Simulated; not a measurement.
in.yaml

```yaml
crystal:
  periodic: [false, false, false]
  atoms:
    - {symbol: H, position_ang: [0.000000, 0.000000, -1.157333]}
    - {symbol: H, position_ang: [0.000000, 0.000000, -0.096333]}
    - {symbol: Cl, position_ang: [0.000000, 0.000000, 1.253667]}
basis:
  gaussian: {orbitals: 6-31G, fitting: {mean_field: def2-universal-jkfit}}
magnetization: {spin_polarized: false, initial_magnetization: 1}
correlation: {active_space: {window: {electrons: 3, orbitals: 2}, states: [{multiplicity: 2, weights: [1, 1, 1, 1]}]}}
scf: {lower_state_search: full}
```

```sh
$ dft run in.yaml --threads 1 --pin off --events-out ev --progress --plain --max-ram 2393MiB
```

The program prints:

```
164 factors; integrals over basis functions are off by at most 8.9e-2 eV
mean field evaluation 1: about -12530.5575 eV, gradient 1.1e1 eV
mean field evaluation 2: about -12531.1180 eV, gradient 3.4e0 eV
mean field evaluation 4: about -12531.2264 eV, gradient 6.1e-1 eV
mean field evaluation 8: about -12525.0512 eV, gradient 2.8e1 eV
mean field evaluation 16: about -12531.2196 eV, gradient 1.3e0 eV
mean field evaluation 32: about -12524.9227 eV, gradient 2.9e1 eV
mean field -12531.23706525 eV, -460.5144681702 hartree, gradient 1.2e-6 eV, S^2 0.750000; 6 other end points of the search recorded, 0 dependent functions left out
reference -12531.23706525 eV, -460.5144681702 hartree; 10, 9 occupied and 7, 8 virtual orbitals, 164 factors
Error: 4 states are sought, and the space of determinants holds 2 states of this symmetry and spin
```

The run gave no result to rely on (stopped by an error).

Ran on 1 thread of Intel Xeon Platinum 8375C, shared host: 0.15 s wall, 0.17 GiB peak host memory.
